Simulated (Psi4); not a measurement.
# UOMP2/cc-pVTZ (density fitting for correlation) run of NS (Mononitrogen monosulfide)

What is the vertical doublet–quartet gap of NS (Mononitrogen monosulfide) at UOMP2/cc-pVTZ (density fitting for correlation)? 

The calculation is run with Psi4 1.11.

5 further runs of the same task are left out: 5 that didn't finish.

**1. Starting point**

The species is NS (2 atoms), meant as a doublet with charge 0. As SMILES, `[N]=S`. Geometry: relaxed at PBE0-D4/def2-TZVP.

Bond lengths: N1–S2 1.486 Å.

**2. A single-point energy at UOMP2/cc-pVTZ (density fitting for correlation)**

Contents of job.py:

```python
import psi4

psi4.set_memory('2200 MB')
psi4.set_num_threads(1)
psi4.core.set_output_file('run.log', False)

m = psi4.geometry("""
0 2
N      0.000000     0.000000    -0.011220
S      0.000000     0.000000     1.474400
symmetry c1
no_reorient
no_com
""")

psi4.set_options({
    'basis': 'cc-pVTZ',
    'reference': 'uhf',
    'puream': True,
    'e_convergence': 1e-09,
    'd_convergence': 1e-08,
    'scf_type': 'pk',
    'num_frozen_docc': 6,
    'maxiter': 100,
})

result = psi4.energy("omp2", molecule=m)
print(f'total energy {result:.8f} hartree = {result * 27.211386:.5f} eV')
```

Run with:

```console
python job.py
```

run.log:

```text
[...]
  Running in c1 symmetry.
[...]
  Nuclear repulsion =   39.894352253631482
[...]
  Multiplicity = 2
[...]
  Nalpha       = 12
  Nbeta        = 11
[...]
    Number of basis functions: 64
[...]
   @UHF iter   1:  -451.87678438015178   -5.53485e-01   5.04496e-03 ADIIS/DIIS
[...]
   @UHF iter  19:  -451.94512664509938   -2.72848e-12   6.99985e-09 DIIS
[...]
   @S^2 Observed:                8.197074980E-01
[...]
    Orbital Energies [Eh]
    ---------------------
    Alpha Occupied:
       1A    -92.029994     2A    -15.665086     3A     -9.032304
       4A     -6.715932     5A     -6.714737     6A     -6.710257
       7A     -1.254286     8A     -0.830549     9A     -0.616570
      10A     -0.564559    11A     -0.497116    12A     -0.367713
    Alpha Virtual:
      13A      0.033711    14A      0.177346    15A      0.395864
      16A      0.398651    17A      0.433712    18A      0.485739
      19A      0.486276    20A      0.492199    21A      0.575873
      22A      0.610582    23A      0.636350    24A      0.650755
      25A      0.706556    26A      1.017008    27A      1.099226
[...]
  @UHF Final Energy:  -451.94512664509938
   => Energetics <=
    Nuclear Repulsion Energy =             39.8943522536314816
    One-Electron Energy =                -702.4172419135577456
    Two-Electron Energy =                 210.5777630148268713
    Total Energy =                       -451.9451266450993785
  UHF NO Occupations:
  HONO-2 :   10  A 1.9913544
  HONO-1 :   11  A 1.9766192
[...]
 Multipole Moments:
 ------------------------------------------------------------------------------------
     Multipole            Electronic (a.u.)      Nuclear  (a.u.)        Total (a.u.)
 ------------------------------------------------------------------------------------
 L = 1.  Multiply by 2.5417464519 to convert [e a0] to [Debye]
 Dipole X            :         -0.0000000            0.0000000           -0.0000000
 Dipole Y            :         -0.0000000            0.0000000           -0.0000000
 Dipole Z            :        -43.7677274           44.4309761            0.6632487
 Magnitude           :                                                    0.6632487
[...]
	Warning: cc_lambda option is changed to TRUE
	For this residual convergence, default PCG convergence is:     1.00e-07
[...]
	DF-SCS-MP2 Total Energy (a.u.)     :  -452.28008623321887
	DF-SOS-MP2 Total Energy (a.u.)     :  -452.27616937849484
[...]
	DF-SCS-OMP2 Total Energy (a.u.)    :  -452.29611224755024
	DF-SOS-OMP2 Total Energy (a.u.)    :  -452.26329582005707
	DF-SCS(N)-OMP2 Total Energy (a.u.) :  -452.10375029912939
[...]
	DF-OMP2 Total Energy (a.u.)        :  -452.30627572645284
[...]
```

On the terminal:

```text
total energy -452.30627573 hartree = -12307.88066 eV
```

Wall time 70 s (1 thread of Intel Xeon at 2.50GHz (Skylake/Cascade Lake), shared host); peak memory 0.42 GiB.

**3. The quartet at the same level**

Contents of input.json:

```json
{
  "schema_name": "qcschema_input",
  "schema_version": 1,
  "molecule": {
    "schema_name": "qcschema_molecule",
    "schema_version": 2,
    "symbols": ["N", "S"],
    "geometry": [0.0, 0.0, -0.02120273, 0.0, 0.0, 2.7862122],
    "molecular_charge": 0,
    "molecular_multiplicity": 4,
    "fix_symmetry": "c1"
  },
  "driver": "energy",
  "model": {
    "method": "omp2",
    "basis": "cc-pVTZ"
  },
  "keywords": {
    "reference": "uhf",
    "puream": true,
    "e_convergence": 1e-09,
    "d_convergence": 1e-08,
    "scf_type": "pk",
    "num_frozen_docc": 6,
    "maxiter": 100
  }
}
```

Run with:

```console
psi4 --qcschema input.json -n 1 --memory 2200MB
```

stdout:

```text
[...]
  Running in c1 symmetry.
[...]
  Nuclear repulsion =   39.894352203933032
[...]
  Multiplicity = 4
[...]
  Nalpha       = 13
  Nbeta        = 10
[...]
    Number of basis functions: 64
[...]
   @UHF iter   1:  -451.77340901419979   -4.50110e-01   4.13081e-03 ADIIS/DIIS
[...]
   @UHF iter  15:  -451.85145677461475   -8.52651e-13   2.35571e-09 DIIS
[...]
   @S^2 Observed:                3.811628357E+00
[...]
    Orbital Energies [Eh]
    ---------------------
    Alpha Occupied:
       1A    -92.015487     2A    -15.700647     3A     -9.015075
       4A     -6.698969     5A     -6.698661     6A     -6.698661
       7A     -1.321501     8A     -0.921326     9A     -0.663229
      10A     -0.649694    11A     -0.649694    12A     -0.375226
      13A     -0.375226
    Alpha Virtual:
      14A      0.180761    15A      0.409056    16A      0.409056
      17A      0.444248    18A      0.452697    19A      0.501720
      20A      0.501720    21A      0.542978    22A      0.606210
      23A      0.606210    24A      0.623723    25A      0.623723
[...]
  @UHF Final Energy:  -451.85145677461475
   => Energetics <=
    Nuclear Repulsion Energy =             39.8943522039330318
    One-Electron Energy =                -702.3679929885286128
    Two-Electron Energy =                 210.6221840099807707
    Total Energy =                       -451.8514567746148032
  UHF NO Occupations:
  HONO-2 :   11  A 1.0000000
  HONO-1 :   12  A 1.0000000
[...]
 Multipole Moments:
 ------------------------------------------------------------------------------------
     Multipole            Electronic (a.u.)      Nuclear  (a.u.)        Total (a.u.)
 ------------------------------------------------------------------------------------
 L = 1.  Multiply by 2.5417464519 to convert [e a0] to [Debye]
 Dipole X            :         -0.0000000            0.0000000           -0.0000000
 Dipole Y            :          0.0000000            0.0000000            0.0000000
 Dipole Z            :         -0.1907377            0.0149414           -0.1757962
 Magnitude           :                                                    0.1757962
[...]
	Warning: cc_lambda option is changed to TRUE
	For this residual convergence, default PCG convergence is:     1.00e-07
[...]
	DF-SCS-MP2 Total Energy (a.u.)     :  -452.13186709424133
	DF-SOS-MP2 Total Energy (a.u.)     :  -452.12562391802874
[...]
	DF-SCS-OMP2 Total Energy (a.u.)    :  -452.14438276781044
	DF-SOS-OMP2 Total Energy (a.u.)    :  -452.11391802936032
	DF-SCS(N)-OMP2 Total Energy (a.u.) :  -451.99500843730806
[...]
	DF-OMP2 Total Energy (a.u.)        :  -452.15868500955895
[...]
```

The result, in JSON:

```text
{
 "driver": "energy",
 "model": {
  "method": "omp2",
  "basis": "cc-pVTZ"
 },
 "success": true,
 "return_result": -452.15868500955895,
 "properties": {
  "calcinfo_nbasis": 64,
  "calcinfo_nmo": 64,
  "calcinfo_nalpha": 13,
  "calcinfo_nbeta": 10,
  "calcinfo_natom": 2,
  "nuclear_repulsion_energy": 39.89435220393303,
  "return_energy": -452.15868500955895,
  "scf_one_electron_energy": -702.3679929885286,
  "scf_two_electron_energy": 210.62218400998077,
  "scf_dipole_moment": [-4.188188734771255e-15, 2.291548872466118e-15, -0.17579624630771606],
  "scf_total_energy": -451.85145677461475,
  "scf_iterations": 15,
  "mp2_same_spin_correlation_energy": -0.08199886942556955,
  "mp2_opposite_spin_correlation_energy": -0.2108978026261281,
  "mp2_singles_energy": 0.0,
  "mp2_doubles_energy": -0.29289667205169767,
  "mp2_correlation_energy": -0.292896672051711,
  "mp2_total_energy": -452.14435344666646
 }
}
```

It took 55 s on 1 thread of Intel Xeon at 2.50GHz (Skylake/Cascade Lake), shared host; peak memory 0.42 GiB.

**4. Outcome**

At UOMP2/cc-pVTZ (density fitting for correlation), 6 core orbitals frozen:

| quantity | value |
| --- | --- |
| doublet: total energy | -452.30628 Eh |
| doublet: HOMO energy (Hartree–Fock orbitals) (highest over α and β) | -10.01 eV |
| doublet: LUMO energy (Hartree–Fock orbitals) (lowest over α and β) | 0.84 eV |
| doublet: correlation energy (6 core orbitals frozen) | -361.1 mEh |
| doublet: ⟨S²⟩ of the reference determinant | 0.820 |
| quartet: total energy | -452.15869 Eh |
| quartet: HOMO energy (Hartree–Fock orbitals) (highest over α and β) | -10.21 eV |
| quartet: LUMO energy (Hartree–Fock orbitals) (lowest over α and β) | -1.15 eV |
| quartet: correlation energy (6 core orbitals frozen) | -307.2 mEh |
| quartet: ⟨S²⟩ of the reference determinant | 3.812 |
| vertical energy of the quartet above the doublet | 4.016 eV |

What this shows: At this shape the quartet lies 4.02 eV (93 kcal/mol) above the doublet.
